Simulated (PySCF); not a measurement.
Spectrum to structure. The calculation used TDDFT PBE0/def2-SVPD, vertical, gas phase, core orbitals frozen in the response (PySCF 2.14.0, density-fitted response routines). Geometries: GFN2-xTB, one conformer each.

```
state  λ (nm)       f
   S1   287.9  0.0028
   S2   232.7  0.0004
   S3   214.1   0.233
   S4   187.5  0.0006
   S5   182.2  0.0032
   S6   172.1   0.041
```

Triplets computed (Tamm–Dancoff): 3.52, 3.72 eV.

Task: Which candidate is it? All have the formula C5H7N.
A. `C=CC[C@@H]1C=N1`
B. `CN1C=CC=C1`
C. `C#C/C=N\CC`

Result: C. Its S1, at 4.31 eV, is the lowest among the candidates; the nearest of the others has S1 at 4.91 eV. S1 is HOMO→LUMO (98%). Löwdin shares by element: HOMO nitrogen 59%, carbon 24% or more, hydrogen 6% or more; LUMO carbon 58% or more, nitrogen 29%. At the same level the other candidates give, for their lowest levels:
- `Cn1cccc1`: 216 nm (f 0.000); 196 nm (f 0.130); 193 nm (f 0.021); 191 nm (f 0.024); 188 nm (f 0.000); T1 4.38 eV; HOMO -6.06, LUMO 0.74 eV
- `C=CC[C@@H]1C=N1`: 253 nm (f 0.000); 211 nm (f 0.005); 183 nm (f 0.022); 175 nm (f 0.020); 170 nm (f 0.268); T1 4.15 eV; HOMO -7.54, LUMO -0.71 eV

Shape of the structure used: `[CH:1]#[C:2]/[CH:3]=[N:4]\[CH2:5][CH3:6]`: C3–N4–C5–C6 123°.

Run times: 3 timed runs behind this (TDDFT PBE0/def2-SVPD; inputs of 13 atoms) took 21 to 22 s of wall time each, on one thread of Arm Neoverse V1 (where recorded). Some hosts were shared with other jobs, which can slow a run.
